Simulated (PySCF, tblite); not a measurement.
# C₂H₄O: protonation

Aim: compute the protonation of C₂H₄O (`C1CO1`).

Computed with tblite 0.8.0 and PySCF 2.14.0 and routines of our own; the level stands in each step. Atoms count from 0.

## Step 1: The starting structure

7 atoms, charge 0, multiplicity 1; geometry from: start built from the parent or by distance geometry.

## Step 2: Optimising the geometry with GFN2-xTB

What the job is given:

```
{"job": {"kind": "relax", "xc": "GFN2-xTB", "basis": "xTB"}, "charge": 0, "multiplicity": 1}
C      0.769400    -0.000600     0.036200
C     -0.771000    -0.004700     0.022800
O      0.012700    -0.066100     1.200800
H      1.181800     0.985000    -0.297000
H      1.267000    -0.876300    -0.348000
H     -1.217100    -0.941100    -0.355600
H     -1.236200     0.913600    -0.313300
```

Launch:

```console
> OMP_NUM_THREADS=1 python redox_run.py task.json out
```

The driver reads the jobs from task.json and runs them one after another.

What it wrote:

```text
step      E/eV     max force
  0    -281.26699    2.562
  1    -281.41248    1.204
  2    -281.47747    0.809
  3    -281.50608    0.410
  4    -281.52346    0.420
  5    -281.53581    0.362
  6    -281.54084    0.194
  7    -281.54232    0.123
  8    -281.54325    0.108
  9    -281.54401    0.097
 10    -281.54451    0.056
 11    -281.54465    0.026
 12    -281.54468    0.018
 13    -281.54471    0.019
 14    -281.54475    0.017
 15    -281.54478    0.014
 16    -281.54479    0.013
 17    -281.54481    0.011
 18    -281.54482    0.008
```

Relaxation path:

| step | energy from step 0 (eV) | largest force (eV/Å) |
| --- | --- | --- |
| 0 | 0.0000 | 2.5622 |
| 1 | -0.1455 | 1.2038 |
| 2 | -0.2105 | 0.8094 |
| 3 | -0.2391 | 0.4102 |
| 4 | -0.2565 | 0.4204 |
| 5 | -0.2688 | 0.3617 |
| 6 | -0.2738 | 0.1943 |
| 7 | -0.2753 | 0.1226 |
| 8 | -0.2763 | 0.1085 |
| 9 | -0.2770 | 0.0970 |
| 10 | -0.2775 | 0.0564 |
| 11 | -0.2777 | 0.0264 |
| 12 | -0.2777 | 0.0182 |
| 13 | -0.2777 | 0.0188 |
| 14 | -0.2778 | 0.0170 |
| 15 | -0.2778 | 0.0137 |
| 16 | -0.2778 | 0.0132 |
| 17 | -0.2778 | 0.0114 |
| 18 | -0.2778 | 0.0081 |

Close pairs (by a distance rule), those that changed most:

| bond | before (Å) | after (Å) | change (Å) |
| --- | --- | --- | --- |
| C0–C1 | 1.540 | 1.462 | -0.079 |
| C0–H3 | 1.119 | 1.084 | -0.035 |
| C1–O2 | 1.416 | 1.395 | -0.021 |
| C1–H5 | 1.104 | 1.084 | -0.020 |
| C0–H4 | 1.078 | 1.084 | +0.006 |
| C0–O2 | 1.390 | 1.395 | +0.004 |
| C1–H6 | 1.083 | 1.084 | +0.001 |

The end geometry stands in the next job.

## Step 3: Infrared spectrum with GFN2-xTB

What the job is given:

```
{"job": {"kind": "ir", "xc": "GFN2-xTB", "basis": "xTB"}, "charge": 0, "multiplicity": 1}
C      0.731681     0.021194    -0.045763
C     -0.729563    -0.015721    -0.050016
O     -0.001483    -0.039430     1.139336
H      1.241869     0.958383    -0.238063
H      1.288665    -0.872840    -0.303356
H     -1.239313    -0.936446    -0.310929
H     -1.285188     0.894669    -0.245365
```

What it wrote:

```text
mode    cm-1     km/mol
  1     816.0      0.03
  2     974.5      6.50
  3    1012.8     44.80
  4    1023.6      0.00
  5    1089.6      0.69
  6    1100.8      1.17
  7    1124.0      0.00
  8    1139.3     14.29
  9    1335.2     16.73
 10    1439.5      0.46
 11    1501.7     15.95
 12    3025.8      0.19
 13    3030.2     19.96
 14    3036.1     28.75
 15    3047.8     66.98
ZPE 147.720  H(298)-E 158.421  G(298)-E 86.304 kJ/mol  S 241.88 J/(mol K)
```

The strongest bands and the atoms that carry them (share of the mass-weighted mode):

| cm⁻¹ | km/mol | atoms |
| --- | --- | --- |
| 974 | 6.5 | C0 34 %, C1 34 %, O2 24 % |
| 1013 | 44.8 | O2 37 %, C1 17 %, C0 17 % |
| 1139 | 14.3 | H4 19 %, H6 19 %, H5 19 %, H3 19 % |
| 1335 | 16.7 | C1 17 %, C0 17 %, O2 17 %, H6 12 % |
| 1502 | 15.9 | C1 21 %, C0 21 %, H6 13 %, H4 13 % |
| 3030 | 20.0 | H3 29 %, H5 28 %, H4 22 %, H6 18 % |
| 3036 | 28.8 | H6 29 %, H4 23 %, H5 23 %, H3 23 % |
| 3048 | 67.0 | H3 24 %, H5 23 %, H6 22 %, H4 20 % |

## Step 4: Relaxing the molecule at PBE0-D3(BJ)/def2-SVP

The job, as its differences from that of step 3:

```diff
@@ -1,2 +1,2 @@
-{"job": {"kind": "ir", "xc": "GFN2-xTB", "basis": "xTB"}, "charge": 0, "multiplicity": 1}
+{"job": {"xc": "PBE0", "basis": "def2-SVP", "d3": "d3bj", "grid": 1, "kind": "geom"}, "charge": 0, "multiplicity": 1}
 C      0.731681     0.021194    -0.045763
```

What it wrote:

```text
step   0  E = -153.49886754  max force = 0.014225
step   1  E = -153.49956098  max force = 0.001539
step   2  E = -153.49956832  max force = 0.000098
optimisation converged
```

Run time: 4.6 s. Hardware: 1 thread of Intel Xeon Platinum 8488C, shared host.

The steps of the relaxation:

| step | energy from step 0 (eV) | largest force component (eV/Å) |
| --- | --- | --- |
| 0 | 0.0000 | 0.7315 |
| 1 | -0.0189 | 0.0791 |
| 2 | -0.0191 | 0.0050 |

Distances of close pairs at the start and the end, largest changes first:

| bond | before (Å) | after (Å) | change (Å) |
| --- | --- | --- | --- |
| C0–H3 | 1.084 | 1.098 | +0.014 |
| C1–H6 | 1.084 | 1.098 | +0.014 |
| C1–H5 | 1.084 | 1.098 | +0.014 |
| C0–H4 | 1.084 | 1.098 | +0.014 |
| C1–O2 | 1.395 | 1.407 | +0.012 |
| C0–O2 | 1.395 | 1.407 | +0.012 |
| C0–C1 | 1.462 | 1.463 | +0.001 |

The next job starts from the end point, and lists it.

| at the end point | value |
| --- | --- |
| point group (found at 0.08 Å tolerance) | C2v |
| rotational constants (GHz, main isotopes) | 26.346, 22.128, 14.396 |
| dipole moment (D) | 1.87 |

## Step 5: Harmonic vibrations (C₂H₄O): PBE0-D3(BJ)/def2-SVP

What the job is given:

```
{"job": {"xc": "PBE0", "basis": "def2-SVP", "d3": "d3bj", "grid": 2, "kind": "hessian"}, "charge": 0, "multiplicity": 1}
C      0.732445     0.022181    -0.045029
C     -0.729645    -0.015831    -0.047909
O      0.000497    -0.052643     1.154260
H      1.251037     0.971924    -0.232538
H      1.299797    -0.877767    -0.317275
H     -1.248446    -0.943965    -0.322372
H     -1.296084     0.905737    -0.237590
```

What it wrote:

```text
coarse grid: 5744 points
cycle   1  E = -153.4193706103  dE =  3.913e-01  |g| = 5.114e-01  |ddm| = 2.560e+00
cycle   2  E = -153.3338227403  dE =  8.555e-02  |g| = 8.447e-01  |ddm| = 1.133e+00
cycle   3  E = -153.4715368057  dE = -1.377e-01  |g| = 4.302e-02  |ddm| = 7.126e-01
cycle   4  E = -153.4718816786  dE = -3.449e-04  |g| = 1.627e-02  |ddm| = 4.403e-02
cycle   5  E = -153.4719455286  dE = -6.385e-05  |g| = 4.516e-03  |ddm| = 1.849e-02
cycle   6  E = -153.4719499759  dE = -4.447e-06  |g| = 1.308e-04  |ddm| = 3.779e-03
final grid: 55112 points
cycle   7  E = -153.4995980101  dE = -6.415e-06  |g| = 8.814e-03  |ddm| = 1.557e-02
cycle   8  E = -153.4995766000  dE =  2.141e-05  |g| = 1.384e-02  |ddm| = 1.465e-02
cycle   9  E = -153.4996132705  dE = -3.667e-05  |g| = 9.857e-04  |ddm| = 9.404e-03
cycle  10  E = -153.4996134983  dE = -2.278e-07  |g| = 5.911e-05  |ddm| = 9.775e-04
cycle  11  E = -153.4996134990  dE = -7.859e-10  |g| = 1.145e-05  |ddm| = 6.519e-05
cycle  12  E = -153.4996134991  dE = -3.129e-11  |g| = 1.684e-06  |ddm| = 1.352e-05
converged SCF energy = -153.4996134991

mode    cm-1
  1     816.2
  2     931.0
  3     937.5
  4    1046.5
  5    1143.1
  6    1160.8
  7    1168.1
  8    1176.2
  9    1339.3
 10    1483.4
 11    1547.5
 12    3094.8
 13    3105.7
 14    3191.8
 15    3202.6
ZPE 151.595  H(298)-E 162.289  G(298)-E 90.120 kJ/mol  S 242.06 J/(mol K)
```

Run time: 34 s. Hardware: 1 thread of Intel Xeon Platinum 8488C, shared host; peak memory 0.88 GiB.

Zero-point energy 151.59 kJ/mol (xTB gave 147.72).

## Step 6: Single point (C2H4O): wB97X-D3(BJ)/def2-TZVP

Geometry: PBE0-D3(BJ)/def2-SVP.

The job, as its differences from that of step 5:

```diff
@@ -1,2 +1,2 @@
-{"job": {"xc": "PBE0", "basis": "def2-SVP", "d3": "d3bj", "grid": 2, "kind": "hessian"}, "charge": 0, "multiplicity": 1}
+{"job": {"kind": "sp", "xc": "wB97X", "basis": "def2-TZVP", "d3": "d3bj", "grid": 2}, "charge": 0, "multiplicity": 1}
 C      0.732445     0.022181    -0.045029
```

What it wrote:

```text
coarse grid: 5744 points
cycle   1  E = -153.8387202798  dE =  5.166e-01  |g| = 5.896e-01  |ddm| = 1.807e+00
cycle   2  E = -153.8191505583  dE =  1.957e-02  |g| = 7.215e-01  |ddm| = 6.569e-01
cycle   3  E = -153.9069673289  dE = -8.782e-02  |g| = 3.448e-02  |ddm| = 3.402e-01
cycle   4  E = -153.9071787297  dE = -2.114e-04  |g| = 1.048e-02  |ddm| = 2.475e-02
cycle   5  E = -153.9072041376  dE = -2.541e-05  |g| = 3.631e-03  |ddm| = 1.182e-02
cycle   6  E = -153.9072073422  dE = -3.205e-06  |g| = 4.073e-04  |ddm| = 2.699e-03
final grid: 55112 points
cycle   7  E = -153.9036183786  dE = -2.618e-05  |g| = 4.968e-03  |ddm| = 2.196e-02
cycle   8  E = -153.9036170194  dE =  1.359e-06  |g| = 5.749e-03  |ddm| = 4.286e-03
cycle   9  E = -153.9036223056  dE = -5.286e-06  |g| = 2.735e-04  |ddm| = 2.514e-03
cycle  10  E = -153.9036223209  dE = -1.528e-08  |g| = 1.177e-04  |ddm| = 2.696e-04
cycle  11  E = -153.9036223241  dE = -3.230e-09  |g| = 1.832e-05  |ddm| = 1.144e-04
converged SCF energy = -153.9036223241
```

It took 3.1 s on 1 thread of Intel Xeon Platinum 8488C, shared host; peak memory 0.47 GiB.

## Step 7: Optimising the geometry with GFN2-xTB

This step treats C₂H₅O+, `C1C[OH+]1`.

What the job is given:

```
{"job": {"kind": "relax", "xc": "GFN2-xTB", "basis": "xTB"}, "charge": 1, "multiplicity": 1}
C      0.748700     0.016100    -0.050300
C     -0.740400    -0.007200    -0.070900
O      0.017900    -0.060300     1.157500
H      1.248500     0.986500    -0.253100
H      1.296600    -0.881600    -0.305900
H     -1.259400    -0.945700    -0.331200
H     -1.295700     0.911600    -0.248600
H      0.076400     0.853100     1.573800
```

What it wrote:

```text
step      E/eV     max force
  0    -282.23435    1.376
  1    -282.28888    0.560
  2    -282.30651    0.527
  3    -282.31981    0.340
  4    -282.32567    0.259
  5    -282.33615    0.232
  6    -282.34082    0.214
  7    -282.34285    0.092
  8    -282.34343    0.080
  9    -282.34391    0.065
 10    -282.34410    0.035
 11    -282.34417    0.021
 12    -282.34420    0.018
 13    -282.34424    0.018
 14    -282.34427    0.017
 15    -282.34428    0.011
 16    -282.34429    0.008
```

Along the way:

| step | energy from step 0 (eV) | largest force (eV/Å) |
| --- | --- | --- |
| 0 | 0.0000 | 1.3760 |
| 1 | -0.0545 | 0.5604 |
| 2 | -0.0722 | 0.5267 |
| 3 | -0.0855 | 0.3400 |
| 4 | -0.0913 | 0.2594 |
| 5 | -0.1018 | 0.2321 |
| 6 | -0.1065 | 0.2136 |
| 7 | -0.1085 | 0.0922 |
| 8 | -0.1091 | 0.0799 |
| 9 | -0.1096 | 0.0649 |
| 10 | -0.1098 | 0.0355 |
| 11 | -0.1098 | 0.0206 |
| 12 | -0.1098 | 0.0184 |
| 13 | -0.1099 | 0.0184 |
| 14 | -0.1099 | 0.0168 |
| 15 | -0.1099 | 0.0115 |
| 16 | -0.1099 | 0.0078 |

Distances of close pairs at the start and the end, largest changes first:

| bond | before (Å) | after (Å) | change (Å) |
| --- | --- | --- | --- |
| C0–O2 | 1.414 | 1.442 | +0.029 |
| C0–C1 | 1.489 | 1.461 | -0.028 |
| C0–H3 | 1.110 | 1.084 | -0.026 |
| O2–H7 | 1.005 | 0.981 | -0.024 |
| C1–H5 | 1.104 | 1.086 | -0.018 |
| C1–H6 | 1.088 | 1.084 | -0.004 |
| C0–H4 | 1.082 | 1.086 | +0.003 |
| C1–O2 | 1.445 | 1.442 | -0.002 |

The final coordinates are the input of the step that follows.

## Step 8: Harmonic vibrations with GFN2-xTB

What the job is given:

```
{"job": {"kind": "ir", "xc": "GFN2-xTB", "basis": "xTB"}, "charge": 1, "multiplicity": 1}
C      0.740945     0.035036    -0.095153
C     -0.719804     0.005499    -0.080190
O      0.024386    -0.028683     1.154958
H      1.278262     0.953919    -0.299205
H      1.286817    -0.877900    -0.311712
H     -1.233529    -0.928479    -0.286186
H     -1.296828     0.902224    -0.274426
H      0.012413     0.810909     1.663154
```

What it wrote:

```text
mode    cm-1     km/mol
  1     774.7     13.56
  2     878.0     76.31
  3     884.4      0.01
  4     924.0     87.87
  5     975.3     67.01
  6    1045.1     28.61
  7    1099.6     25.37
  8    1106.2     10.92
  9    1123.9      8.48
 10    1153.8     62.73
 11    1275.8     34.51
 12    1386.1     33.18
 13    1443.4      2.81
 14    3055.2     23.86
 15    3059.6      9.47
 16    3078.4      0.11
 17    3092.5     28.87
 18    3246.6    151.42
ZPE 177.063  H(298)-E 188.137  G(298)-E 113.385 kJ/mol  S 250.72 J/(mol K)
```

The strongest bands and the atoms that carry them (share of the mass-weighted mode):

| cm⁻¹ | km/mol | atoms |
| --- | --- | --- |
| 878 | 76.3 | H7 48 %, H5 11 %, H4 11 %, O2 10 % |
| 924 | 87.9 | O2 52 %, C0 19 %, C1 19 % |
| 975 | 67.0 | H7 55 %, H4 11 %, H5 11 % |
| 1154 | 62.7 | H7 30 %, O2 16 %, H5 13 %, H4 13 % |
| 1276 | 34.5 | C0 24 %, C1 24 %, H3 13 %, H6 13 % |
| 1386 | 33.2 | H3 24 %, H6 24 %, H4 22 %, H5 22 % |
| 3092 | 28.9 | H3 31 %, H6 27 %, H4 17 %, H5 14 % |
| 3247 | 151.4 | H7 94 % |

## Step 9: Relaxing the molecule at PBE0-D3(BJ)/def2-SVP

This step treats C2H5O+, `C1C[OH+]1`.

The job, as its differences from that of step 8:

```diff
@@ -1,2 +1,2 @@
-{"job": {"kind": "ir", "xc": "GFN2-xTB", "basis": "xTB"}, "charge": 1, "multiplicity": 1}
+{"job": {"xc": "PBE0", "basis": "def2-SVP", "d3": "d3bj", "grid": 1, "kind": "geom"}, "charge": 1, "multiplicity": 1}
 C      0.740945     0.035036    -0.095153
```

What it wrote:

```text
step   0  E = -153.79923216  max force = 0.035854
step   1  E = -153.80238217  max force = 0.004139
step   2  E = -153.80251938  max force = 0.000704
step   3  E = -153.80251882  max force = 0.000100
optimisation converged
```

Run time: 6 s. Hardware: 1 thread of Intel Xeon Platinum 8488C, shared host.

The steps of the relaxation:

| step | energy from step 0 (eV) | largest force component (eV/Å) |
| --- | --- | --- |
| 0 | 0.0000 | 1.8437 |
| 1 | -0.0857 | 0.2128 |
| 2 | -0.0894 | 0.0362 |
| 3 | -0.0894 | 0.0051 |

Distances of close pairs at the start and the end, largest changes first:

| bond | before (Å) | after (Å) | change (Å) |
| --- | --- | --- | --- |
| C0–O2 | 1.442 | 1.494 | +0.052 |
| C1–O2 | 1.442 | 1.494 | +0.052 |
| C0–H3 | 1.084 | 1.095 | +0.011 |
| C1–H6 | 1.084 | 1.095 | +0.011 |
| C0–H4 | 1.086 | 1.094 | +0.008 |
| C1–H5 | 1.086 | 1.094 | +0.008 |
| C0–C1 | 1.461 | 1.456 | -0.005 |
| O2–H7 | 0.981 | 0.980 | -0.002 |

The next job starts from the end point, and lists it.

| at the end point | value |
| --- | --- |
| point group (found at 0.08 Å tolerance) | Cs |
| rotational constants (GHz, main isotopes) | 21.513, 21.120, 12.939 |

## Step 10: Harmonic vibrations (C₂H₅O+): PBE0-D3(BJ)/def2-SVP

What the job is given:

```
{"job": {"xc": "PBE0", "basis": "def2-SVP", "d3": "d3bj", "grid": 2, "kind": "hessian"}, "charge": 1, "multiplicity": 1}
C      0.738972     0.027651    -0.132708
C     -0.716815    -0.001810    -0.117390
O      0.025640    -0.030105     1.178870
H      1.266761     0.972129    -0.298466
H      1.308154    -0.893997    -0.283071
H     -1.251192    -0.945875    -0.256186
H     -1.285836     0.920376    -0.271626
H      0.013581     0.819195     1.667293
```

What it wrote:

```text
coarse grid: 6360 points
cycle   1  E = -153.7535673496  dE =  6.319e-01  |g| = 3.181e-01  |ddm| = 2.604e+00
cycle   2  E = -153.7554843601  dE = -1.917e-03  |g| = 3.217e-01  |ddm| = 4.840e-01
cycle   3  E = -153.7739202889  dE = -1.844e-02  |g| = 9.694e-02  |ddm| = 2.524e-01
cycle   4  E = -153.7756866368  dE = -1.766e-03  |g| = 1.736e-02  |ddm| = 6.983e-02
cycle   5  E = -153.7757481276  dE = -6.149e-05  |g| = 4.227e-03  |ddm| = 1.671e-02
cycle   6  E = -153.7757523510  dE = -4.223e-06  |g| = 3.672e-04  |ddm| = 4.029e-03
final grid: 60488 points
cycle   7  E = -153.8025397729  dE = -1.105e-05  |g| = 8.980e-03  |ddm| = 1.604e-02
cycle   8  E = -153.8025167808  dE =  2.299e-05  |g| = 1.426e-02  |ddm| = 1.456e-02
cycle   9  E = -153.8025562326  dE = -3.945e-05  |g| = 1.045e-03  |ddm| = 9.009e-03
cycle  10  E = -153.8025564809  dE = -2.483e-07  |g| = 8.210e-05  |ddm| = 8.872e-04
cycle  11  E = -153.8025564822  dE = -1.246e-09  |g| = 1.239e-05  |ddm| = 6.375e-05
cycle  12  E = -153.8025564822  dE = -3.197e-11  |g| = 1.458e-06  |ddm| = 1.124e-05
converged SCF energy = -153.8025564822

mode    cm-1
  1     693.8
  2     784.8
  3     843.8
  4     894.5
  5     973.6
  6    1109.5
  7    1155.9
  8    1200.5
  9    1209.9
 10    1215.6
 11    1320.3
 12    1458.3
 13    1510.3
 14    3170.0
 15    3175.2
 16    3293.7
 17    3300.1
 18    3683.0
ZPE 185.379  H(298)-E 196.539  G(298)-E 121.528 kJ/mol  S 251.59 J/(mol K)
```

Wall time 44 s (1 thread of Intel Xeon Platinum 8488C, shared host); peak memory 0.98 GiB.

Zero-point energy 185.38 kJ/mol (xTB gave 177.06).

## Step 11: Single point (C2H5O+): wB97X-D3(BJ)/def2-TZVP

Geometry: PBE0-D3(BJ)/def2-SVP.

The job, as its differences from that of step 10:

```diff
@@ -1,2 +1,2 @@
-{"job": {"xc": "PBE0", "basis": "def2-SVP", "d3": "d3bj", "grid": 2, "kind": "hessian"}, "charge": 1, "multiplicity": 1}
+{"job": {"kind": "sp", "xc": "wB97X", "basis": "def2-TZVP", "d3": "d3bj", "grid": 2}, "charge": 1, "multiplicity": 1}
 C      0.738972     0.027651    -0.132708
```

What it wrote:

```text
coarse grid: 6360 points
cycle   1  E = -154.1618326706  dE =  7.825e-01  |g| = 4.547e-01  |ddm| = 1.830e+00
cycle   2  E = -154.1945094485  dE = -3.268e-02  |g| = 3.293e-01  |ddm| = 4.760e-01
cycle   3  E = -154.2133180189  dE = -1.881e-02  |g| = 7.860e-02  |ddm| = 1.733e-01
cycle   4  E = -154.2142643636  dE = -9.463e-04  |g| = 2.885e-02  |ddm| = 4.755e-02
cycle   5  E = -154.2144146658  dE = -1.503e-04  |g| = 4.084e-03  |ddm| = 2.256e-02
cycle   6  E = -154.2144190276  dE = -4.362e-06  |g| = 6.883e-04  |ddm| = 5.675e-03
final grid: 60488 points
cycle   7  E = -154.2097471521  dE = -3.383e-05  |g| = 5.193e-03  |ddm| = 1.862e-02
cycle   8  E = -154.2097461741  dE =  9.780e-07  |g| = 5.864e-03  |ddm| = 4.212e-03
cycle   9  E = -154.2097516842  dE = -5.510e-06  |g| = 3.380e-04  |ddm| = 2.339e-03
cycle  10  E = -154.2097517121  dE = -2.786e-08  |g| = 1.380e-04  |ddm| = 3.020e-04
cycle  11  E = -154.2097517176  dE = -5.518e-09  |g| = 2.783e-05  |ddm| = 1.097e-04
converged SCF energy = -154.2097517176
```

It took 3.2 s on 1 thread of Intel Xeon Platinum 8488C, shared host; peak memory 0.51 GiB.

## Step 12: Protonation: wB97X-D3(BJ)/def2-TZVP

This step combines the energies above: geometries from PBE0-D3(BJ)/def2-SVP, zero-point and thermal terms from PBE0-D3(BJ)/def2-SVP.

What the job is given:

```
{"job": {"kind": "pa", "geom": {"xc": "PBE0", "basis": "def2-SVP", "d3": "d3bj", "grid": 1}, "hess": 1, "level": {"xc": "wB97X", "basis": "def2-TZVP", "d3": "d3bj"}}, "charge": 0, "multiplicity": 1}
C      0.732445     0.022181    -0.045029
C     -0.729645    -0.015831    -0.047909
O      0.000497    -0.052643     1.154260
H      1.251037     0.971924    -0.232538
H      1.299797    -0.877767    -0.317275
H     -1.248446    -0.943965    -0.322372
H     -1.296084     0.905737    -0.237590
```

Output (the driver's rows laid out field by field):

```text
protonation site by site, wB97X-D3(BJ)/def2-TZVP // PBE0-D3(BJ)/def2-SVP

row 1
  formula                 C2H5O
  charge                  1
  multiplicity            1
  smiles                  C1C[OH+]1
  kept                    yes
  pieces                  1
  point_group             Cs
  atom                    2
  element                 O
  electronic              803.74
  enthalpy                775.69
  free_energy             746.05
  share_gas               1.0
```

Hardware: 1 thread of Intel Xeon Platinum 8488C, shared host; peak memory 0.51 GiB.

Energy given off on adding a proton (kJ/mol, gas phase, 298 K for the thermal columns):

| site | product | electronic | enthalpy | free energy |
| --- | --- | --- | --- | --- |
| O2 | C1C[OH+]1 | 803.7 | 775.7 | 746.0 |

## Step 13: What came out

| quantity | value |
| --- | --- |
| strongest single infrared mode (GFN2-xTB) | 3048 cm⁻¹, 67 km/mol |
| zero-point energy (GFN2-xTB) | 35.3 kcal/mol |
| point group | C2v |
| rotational constants (main isotopes) | 26.35, 22.13, 14.40 GHz |
| proton affinity (−ΔH), O2 (wB97X-D3(BJ)/def2-TZVP) | 775.7 kJ/mol |

**Reading.** All 15 modes are real, so the xTB geometry is a minimum. The strongest single mode, at 3048 cm⁻¹, has its largest shares on H3, H5, H6 and H4 (the list is cut at 4 atoms). Unscaled tight-binding wavenumbers are off by several per cent, some by more. Its intensities can rank the bands wrongly. The optimisation took 2 steps and gained 0.019 eV; among the close pairs (by a distance rule), C0–H3 changed most, from 1.084 to 1.098 Å (PBE0/def2-SVP). The proton affinity (−ΔH) at O2 is 775.7 kJ/mol at wB97X-D3(BJ)/def2-TZVP; zero-point and thermal terms move it by -28.0 kJ/mol from the electronic value.
